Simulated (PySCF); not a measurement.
## Telling isomers of C$_{3}$H$_{4}$O$_{2}$ apart by NMR

Calculated, not measured (PySCF): coordinates at the GFN2-xTB level, spin–spin couplings from B3LYP/pcJ-1, shielding tensors at PBE0/pcSseg-1 (GIAO). One averaged value for each set of equivalent atoms, isolated molecule, relativity neglected, a single conformation.

Chemical shifts δ = σref − σ; TMS for ¹H, ¹³C, all at this level. Multiplet labels drop J under 1 Hz and among equivalent protons, and merge close values. Unscaled 3J(H,H) run several per cent high. Acid and N–H amide carbonyl carbons lie up to 10 ppm further downfield in solution (hydrogen bonding). Shifts are as computed. Against solution values, carbons near 30 ppm lie about +3 ppm off and those near 130 ppm about +5 ppm. Of 1211 compounds with measured shifts, 218 miss one by over three times the rms of a fit or turn the order of signals round; such compounds aren't used in these exercises. OH and NH positions are gas-phase values without hydrogen bonding to other molecules.

(1) Tabulate the signals of `C=CC(=O)O`, `C=COC=O` and their relative energies.

(2) What is the quickest way to tell C=CC(=O)O from C=COC=O?

Results:

(1) 
```json
{"SMILES": "C=CC(=O)O", "carbon types": "1×C 1×CH 1×CH2", "δC": "170.4, 143.1, 134.1", "δH": "7.09 (m, 1H), 6.37 (m, 1H), 6.36 (m, 1H), 6.12 (br s, 1H)", "E rel. (kcal/mol)": "0.0"}
{"SMILES": "C=COC=O", "carbon types": "2×CH 1×CH2", "δC": "161.6, 147.9, 104.3", "δH": "8.03 (dd, 1H), 8.02 (ddd, 1H), 5.27 (m, 1H), 5.04 (m, 1H)", "E rel. (kcal/mol)": "14.2"}
```

Energies are electronic energies at PBE0/pcSseg-1 on these geometries, without zero-point or thermal terms, each for the one conformer computed, which needn't be the lowest.

(2) Both give the same number of carbon signals, but DEPT or the intensities differ. The first has a carboxylic acid carbon (C) at 170.4 ppm, the second a β carbon of an enol-ether or enamine type C=C (CH2) at 104.3 ppm. Their most deshielded carbons lie at 170.4 and 161.6 ppm. In the proton spectra the most deshielded non-exchanging signals are 7.09 (m, 1H) and 8.03 (dd, J = 1.8, 1.1 Hz, 1H).

Wall times with 9 atoms in the input: PBE0/pcSseg-1 NMR shielding (2 runs), 4.5 to 5.3 s each; B3LYP/pcJ-1 indirect spin-spin coupling (2 runs), 14 to 20 s each. They ran on one thread (processor not recorded). This isn't a like-for-like benchmark.
